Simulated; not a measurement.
All numbers were calculated with an electronic-structure code.

CH$_{3}$FO$_{2}$ (`OC(O)F`). Charge 0, multiplicity 1. The structure was optimised at the PBE0-D4/def2-TZVP level. It is one conformer, not always the lowest.

```xyz
7

O     0.171   -0.560   -1.044
C    -0.152    0.359   -0.065
O     0.217   -0.039    1.190
F    -1.503    0.488   -0.150
H     1.126   -0.673   -1.038
H     0.296    1.344   -0.232
H    -0.154   -0.918    1.339
```

Problem. What is the dipole moment at PBE/def2-TZVPP? (Estimate.)

Solution. The calculation gave: 2.05 D, with components (1.93, -0.69, 0.12) D in this frame, pointing from negative to positive charge.

Problem. And with r2SCAN, B3LYP, ωB97M-V? (Estimate.)

Solution. The calculation gave: r2SCAN 2.11 D, B3LYP 2.14 D, ωB97M-V 2.13 D.

Problem. Give the Mulliken charges with PBE, r2SCAN, B3LYP in def2-TZVPP. (Best estimate.)

Solution. The calculation gave: 
```json
{"atom": "O1", "PBE": "-0.27", "r2SCAN": "-0.32", "B3LYP": "-0.30"}
{"atom": "C2", "PBE": "0.25", "r2SCAN": "0.42", "B3LYP": "0.35"}
{"atom": "O3", "PBE": "-0.27", "r2SCAN": "-0.33", "B3LYP": "-0.31"}
{"atom": "F4", "PBE": "-0.17", "r2SCAN": "-0.21", "B3LYP": "-0.22"}
{"atom": "H5", "PBE": "0.20", "r2SCAN": "0.21", "B3LYP": "0.19"}
{"atom": "H6", "PBE": "0.07", "r2SCAN": "0.04", "B3LYP": "0.08"}
{"atom": "H7", "PBE": "0.20", "r2SCAN": "0.21", "B3LYP": "0.20"}
```

B3LYP here is the variant with VWN-RPA as its local correlation; programs differ in this.

Wall-clock times of runs on this molecule (7 atoms): PBE0-D4/def2-TZVPP single point, 2.1 s; B97M-V/def2-TZVPP single point, 7 s; wB97M-V/def2-TZVPP single point, 7.5 s; PBE0-D4/def2-TZVP relaxation, 15 s; PBE0-D4/def2-TZVP vibrational analysis, 60 s. They ran on 2 threads of Arm Neoverse V1. The hosts were shared with other jobs. The program was a development build.
